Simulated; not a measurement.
## How the smallest direct gap on the k points sampled of A-type hexagonal La2O3 moves with the method

No measured gap is used here.

```csv
level (code),value (eV),cell (Å³/atom)
LDA+SOC,3.81,16.43
BLYP,___,16.43
PBE,___,16.64
PBEsol,3.86,16.43
PBEsol+SOC,3.85,16.43
RPBE,4.08,16.43
r²SCAN,4.35,16.43
r²SCAN+SOC,4.33,16.43
HSE06,5.41,16.43
HSE06+SOC,5.40,16.43
PBE0,___,16.43
r²SCAN0,___,16.43
```

Problem. Some entries are withheld; supply them.

Solution. 
- BLYP, value (eV): 4.06
- PBE, value (eV): 3.96
- PBE0, value (eV): 6.15
- r²SCAN0, value (eV): 6.39

Computed values are for a static lattice. Levels without +SOC have no spin–orbit coupling; where heavier elements are present it shifts gaps, mostly down, and can invert bands.  Values are at the measured cell (atoms relaxed with PBEsol), except PBE and r²SCAN, which are each at the level's own relaxed cell. Cutoffs and k meshes differ between the levels. The program's density-functional and Hartree–Fock values are scalar-relativistic unless marked +SOC, with PAW data made under PBE.
